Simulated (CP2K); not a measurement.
# O2F (SMILES [O]OF): GFN1-xTB

What is the vertical ionisation energy of O2F at GFN1-xTB? 

The results are computed with CP2K 2026.2.

6 further runs of the same task are left out: 6 that didn't finish.

## Step 1: Starting point

O2F has 3 atoms, charge 0, and is taken as a doublet. As SMILES, `[O]OF`. The coordinates come from a PBE0-D4/def2-TZVP relaxation.

Bond lengths: O1–O2 1.181 Å. A long bond or contact: O2–F3 1.573 Å.

## Step 2: A single-point energy at GFN1-xTB

qs.inp reads:

```
&GLOBAL
  PROJECT_NAME qs
  RUN_TYPE ENERGY
  PRINT_LEVEL MEDIUM
&END

&FORCE_EVAL
  METHOD Quickstep
  &DFT
    CHARGE 0
    MULTIPLICITY 2
    UNRESTRICTED_KOHN_SHAM T
    &QS
      METHOD XTB
      EPS_DEFAULT 1.0E-10
      &XTB
        GFN_TYPE 1
        CHECK_ATOMIC_CHARGES F
      &END
    &END
    &POISSON
      PERIODIC NONE
      POISSON_SOLVER ANALYTIC
    &END
    &SCF
      SCF_GUESS ATOMIC
      EPS_SCF 1.0E-07
      MAX_SCF 50
      &OT ON
        MINIMIZER CG
        PRECONDITIONER FULL_SINGLE_INVERSE
      &END
      &OUTER_SCF
        EPS_SCF 1.0E-07
        MAX_SCF 8
      &END
    &END
    &PRINT
      &MOMENTS
        PERIODIC F
        REFERENCE COM
        MAX_MOMENT 1
      &END
      &MO_CUBES
        NLUMO 5
        NHOMO -1
        WRITE_CUBE F
      &END
      &HIRSHFELD OFF
      &END
    &END
  &END
  &SUBSYS
    &CELL
      ABC [angstrom] 14 12.8 13.1
      PERIODIC NONE
    &END
    &COORD
      O      0.933400    -0.295440     0.482240
      O      0.133270     0.497870     0.127930
      F     -1.066650    -0.202430    -0.610160
    &END
    &TOPOLOGY
      &CENTER_COORDINATES
      &END
    &END
  &END
&END
```

Launch:

```sh
OMP_NUM_THREADS=1 cp2k.psmp -i qs.inp -o qs.out
```

The log of the run, shortened:

```text
CP2K| version string:                                       CP2K version 2026.2
[...]
 GLOBAL| Method name                                                        CP2K
[...]
 GLOBAL| Run type                                                         ENERGY
[...]
                             - Atoms:                                          3
[...]
                             - Spherical basis functions:                     12
[...]
 Number of electrons:                                                         10
[...]
     1 OT CG       0.80E-01    0.0     0.07486693       -14.1854975067 -1.42E+01
[...]
    21 OT CG       0.93E-01    0.0     0.00000009       -14.2266751187 -2.72E-13
  *** SCF run converged in    21 steps ***
[...]
 TB_DIPOLE| Moment [Debye]          0.32850984       0.58465865       0.24505471
 TB_DIPOLE| Derivative [a.u.]       0.00000000       0.00000000       0.00000000
[...]
 ENERGY| Total FORCE_EVAL ( QS ) energy [hartree]            -14.226675118701714
[...]
```

Run time: 0.52 s. Hardware: 1 thread of Arm Neoverse V2, shared host.

## Step 3: The singlet cation

gas.inp reads:

```
&FORCE_EVAL
  METHOD Quickstep
  &DFT
    CHARGE 1
    &QS
      METHOD XTB
      EPS_DEFAULT 1.0E-10
      &XTB
        GFN_TYPE 1
        CHECK_ATOMIC_CHARGES F
      &END XTB
    &END QS
    ! no periodic images
    &POISSON
      PERIODIC NONE
      POISSON_SOLVER ANALYTIC
    &END POISSON
    &SCF
      SCF_GUESS ATOMIC
      EPS_SCF 1.0E-07
      MAX_SCF 50
      &OT
        MINIMIZER CG
        PRECONDITIONER FULL_SINGLE_INVERSE
      &END OT
      &OUTER_SCF
        EPS_SCF 1.0E-07
        MAX_SCF 8
      &END OUTER_SCF
    &END SCF
    &PRINT
      &MOMENTS
        PERIODIC F
        REFERENCE COM
        MAX_MOMENT 1
      &END MOMENTS
      &MO_CUBES
        NLUMO 5
        NHOMO -1
        WRITE_CUBE F
      &END MO_CUBES
      &HIRSHFELD OFF
      &END HIRSHFELD
    &END PRINT
  &END DFT
  ! atoms, cell and kinds
  &SUBSYS
    &CELL
      ABC 14 12.8 13.1
      PERIODIC NONE
    &END CELL
    &COORD
      O      0.933400    -0.295440     0.482240
      O      0.133270     0.497870     0.127930
      F     -1.066650    -0.202430    -0.610160
    &END COORD
    &TOPOLOGY
      &CENTER_COORDINATES
      &END CENTER_COORDINATES
    &END TOPOLOGY
  &END SUBSYS
&END FORCE_EVAL

&GLOBAL
  PROJECT gas
  RUN_TYPE ENERGY
  PRINT_LEVEL MEDIUM
&END GLOBAL
```

Launch:

```sh
OMP_NUM_THREADS=1 cp2k.psmp -i gas.inp -o gas.out
```

The log of the run, shortened:

```text
CP2K| version string:                                       CP2K version 2026.2
[...]
 GLOBAL| Method name                                                        CP2K
[...]
 GLOBAL| Run type                                                         ENERGY
[...]
                             - Atoms:                                          3
[...]
                             - Spherical basis functions:                     12
[...]
 Number of electrons:                                                         18
[...]
     1 OT CG       0.80E-01    0.0     0.22053151       -13.3887157496 -1.34E+01
[...]
    18 OT CG       0.29E-01    0.0     0.00000008       -13.5123705322 -1.28E-13
  *** SCF run converged in    18 steps ***
[...]
 TB_DIPOLE| Moment [Debye]          1.15163247       0.53104429       0.69295544
 TB_DIPOLE| Derivative [a.u.]       0.00000000       0.00000000       0.00000000
[...]
 ENERGY| Total FORCE_EVAL ( QS ) energy [hartree]            -13.512370532244905
[...]
```

It took 0.38 s on 1 thread of Arm Neoverse V2, shared host.

## Step 4: What came out

At GFN1-xTB:

```
                                              quantity         value
                             doublet O2F: total energy  -14.22668 Eh
doublet O2F: dipole moment (from atomic charges alone)        0.71 D
       doublet O2F: HOMO energy (highest over α and β)     -13.79 eV
                        doublet O2F: dispersion energy  -0.63 kJ/mol
                          singlet cation: total energy  -13.51237 Eh
                           singlet cation: HOMO energy     -26.87 eV
                     singlet cation: dispersion energy  -0.63 kJ/mol
    vertical ionisation energy (to the singlet cation)     19.437 eV
```

**Reading.** Removing an electron at fixed nuclei costs 19.44 eV (1875 kJ/mol). Only the singlet of the ionised species was computed; a triplet could lie lower. xTB total energies overstate such differences by several eV unless an empirical shift is taken off; none is applied here. The dipole (doublet O2F) comes from point charges on the atoms alone, without atomic dipoles, so it is partial.
